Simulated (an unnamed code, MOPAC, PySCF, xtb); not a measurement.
Isomers of C3H6O. Isolated molecules, 0 K electronic values unless said otherwise. One relaxed conformer stands for each flexible species; it need not be the lowest. Strings in code marks are SMILES.

Quantity: electronic energy of isomers of C3H6O relative to `CC(C)=O`, in kcal/mol. Semi-empirical values (MOPAC) are differences of heats of formation.

Level 1: PBE0/cc-pVTZ // B3LYP-D3(BJ)/def2-TZVP (unnamed code)
Level 2: B3LYP/6-311+G** // B3LYP-D3(BJ)/def2-TZVP (PySCF)
Level 3: GFN2-xTB (xtb)
Level 4: PM7 // B3LYP-D3(BJ)/def2-TZVP (MOPAC)

| species | level 2 | level 3 | level 4 |
|---|---|---|---|
| `C/C=C\O` (C–C–O–H torsion 180°) | 16.7 | 15.0 | 18.9 |
| `C1COC1` | 33.8 | 13.4 | 30.2 |
| `C=COC` (C–C–O–C torsion 0°) | 26.0 | 17.0 | 27.9 |

Problem. What does level 1 give for each, and how far do the other levels lie from it on average?

Solution. 
- `C/C=C\O` (C–C–O–H torsion 180°): 16.0
- `C1COC1`: 29.5
- `C=COC` (C–C–O–C torsion 0°): 25.9
Mean absolute difference from level 1, which has limits of its own, over these rows (drawn at random from the members that have all these levels): level 2 1.68 kcal/mol, level 3 8.67 kcal/mol, level 4 1.83 kcal/mol.
